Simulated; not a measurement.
## Relaxing YI2

All numbers below come from DFT PBE, scalar-relativistic, plane waves, PAW. Cutoff 420 eV, Γ-centred k mesh, Gaussian smearing, no spin polarisation in the final step.

The start puts YI2 on the anti-cuprite structure type (Pn-3m, No. 224), with Y in place of O, I in place of Cu, at a guessed volume.

```
CELL_PARAMETERS angstrom
6.31966 0.00000 0.00000
0.00000 6.31966 0.00000
0.00000 0.00000 6.31966
ATOMIC_POSITIONS crystal
Y 0.00000 0.00000 0.00000
Y 0.50000 0.50000 0.50000
I 0.25000 0.25000 0.25000
I 0.25000 0.75000 0.75000
I 0.75000 0.75000 0.25000
I 0.75000 0.25000 0.75000
```

Cell and atoms relax at zero pressure; the relaxation can't lower the symmetry of the start. After a coarse first stage the cell is made exact in the group found at 0.06 Å.

The zero of energy is the elements' standard structures at the same level; no fitted shifts are applied.

Problem. Which crystal results?

Solution. It keeps Pn-3m (No. 224). The result has the cuprite structure. Conventional cell: a = 6.758 Å. Y has 4 I at 2.93 Å; I has 2 Y at 2.93 Å.

```xyz
6
Lattice="6.7582 0.0000 0.0000 0.0000 6.7582 0.0000 0.0000 0.0000 6.7582" Properties=species:S:1:pos:R:3 pbc="T T T"
Y     0.0000    0.0000    0.0000
Y     3.3791    3.3791    3.3791
I     1.6895    1.6895    1.6895
I     1.6895    5.0686    5.0686
I     5.0686    5.0686    1.6895
I     5.0686    1.6895    5.0686
```

Problem. What are its volume, energy, density and gap?

Solution. The volume per atom is 51.44 Å³, the density is 3.69 g/cm³ and the energy over the elements is -0.78 eV/atom. The gap on the 6×6×6 mesh is 0 eV (a metal).

The final run used a 6×6×6 mesh on its 6-atom cell and 0.10 eV smearing. For metals, differences of a few meV/atom aren't resolved. Spin–orbit coupling is left out. Symmetry constrained the relaxation, so the result can be a saddle point. The steps took about 3 core-minutes in all.